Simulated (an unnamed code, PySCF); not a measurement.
System: C₂H₆BO, charge 0, multiplicity 2. It need not be the lowest isomer of its formula. SMILES: C[B]OC
Coordinates optimised at B3LYP-D3(BJ)/def2-TZVP (unnamed code):
```
B
O 1 1.3320
C 2 1.4290 1 124.24
H 3 1.0898 2 108.38 1 -120.76
H 3 1.0898 4 109.26 2 117.91
H 3 1.0907 4 109.97 5 120.78
C 1 1.5611 2 124.08 3 180.00
H 7 1.0932 1 110.40 2 -121.50
H 7 1.0932 8 106.11 1 119.63
H 7 1.0956 8 108.75 9 116.83
```
Charge 0, spin multiplicity 2.


Wanted: enthalpy of formation at 298 K (from the atomisation energy, B3LYP-D3(BJ)/def2-TZVP harmonic zero-point and thermal terms from PySCF, and the atoms' enthalpies of formation in the G2/97 table, which holds older values for B and Si; no spin-orbit terms, and no core term in the frozen-core levels), in eV. Valence correlation only, unless marked. Open shells are spin-unrestricted. No spin-orbit coupling. No relativistic terms. The coupled-cluster limit lacks core correlation, which all-electron functionals hold. Basis-set limits of correlation are two-point, X^-3; Hartree-Fock from the larger set.

```csv
level,program,enthalpy of formation at 298 K (eV)
HF/def2-TZVPP,unnamed code,8.66
```

Problem. Estimate the value at CCSD(T)/CBS(cc-pVTZ,cc-pVQZ) as computed with the unnamed code.

Solution. -0.91 eV, so HF/def2-TZVPP differs from it by 9.57 eV.
